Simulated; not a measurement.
Relaxed structures of C$_{3}$H$_{4}$N (charge -1), closed shell (PBE0-D4/def2-TZVPD; forces vanish, vibrations not checked; lower isomers may exist, and structures with a doubtful reference or unclear bonds are left out; Å). Computed with an electronic-structure code (basis: def2-TZVPPD); correlated methods freeze the cores.

(1) Rank them by CCSD(T) energy, lowest first, and give each one's height above the lowest. Links in brackets join atoms within 1.22 times the sum of their covalent radii (1.1 for two metals). (An estimate is asked for; the value comes from the calculation.)
A.
C₃H₄N ([CH2][C][N][CH2]), total charge -1
```
8
angstrom
C -0.4861 1.6160 -0.2367
C -0.3227 0.3773 -0.7270
C 0.5199 -1.5975 0.2811
N -0.3782 -0.7928 -0.2007
H -0.4427 2.4951 -0.8747
H -0.6729 1.8026 0.8314
H 1.5837 -1.3365 0.3127
H 0.2285 -2.6002 0.5858
```
B.
C₃H₄N ([CH][CH][C][NH2]), total charge -1
```
8
angstrom
C 0.2068 1.1041 0.1569
C -0.7686 0.2455 0.5540
C -0.6080 -1.2239 0.4917
N 0.5833 -1.5307 0.0166
H -1.7466 0.5607 0.9485
H -0.1234 2.1532 0.2879
H 1.2095 -0.7461 -0.2362
H 0.8677 -2.4865 -0.0982
```
C.
C₃H₄N ([CH2][C][C][NH2]), total charge -1
```
8
angstrom
C -0.4985 1.7176 -0.1885
C -0.4440 0.3861 -0.0451
C -0.5007 -0.8882 0.0774
N 0.5690 -1.7396 0.4215
H -0.3708 2.2061 -1.1567
H -0.7044 2.3869 0.6495
H 1.4966 -1.3933 0.1735
H 0.4529 -2.6755 0.0684
```
D.
C₃H₄N ([CH3][C][C][NH]), total charge -1
```
8
angstrom
C -0.3821 1.6486 -0.0906
C -0.7756 0.2340 0.0701
C -0.2023 -0.8664 0.2709
N 0.2655 -2.0247 0.5764
H -0.6729 2.0513 -1.0729
H -0.8805 2.3026 0.6410
H 0.7040 1.8390 0.0135
H 0.5101 -2.5480 -0.2631
```

No T1 diagnostic of these runs exceeds 0.020. The restricted Hartree–Fock reference is unstable towards an unrestricted one at one or more of these structures.

Answers

(1) Computed: D (0.000 eV), A (0.530 eV), C (0.778 eV), B (1.859 eV). Heights count from the lowest.

For scale, one of the runs: CCSD(T)/def2-TZVPPD, 216 basis functions, launched by `dft run in.yaml --threads 2 --pin off --events-out ev --progress --plain --max-ram 4352MiB`. Time: 93 s of wall clock on 2 CPU threads of an Arm Neoverse V2; the host was shared. Peak host memory: 3.3 GiB.
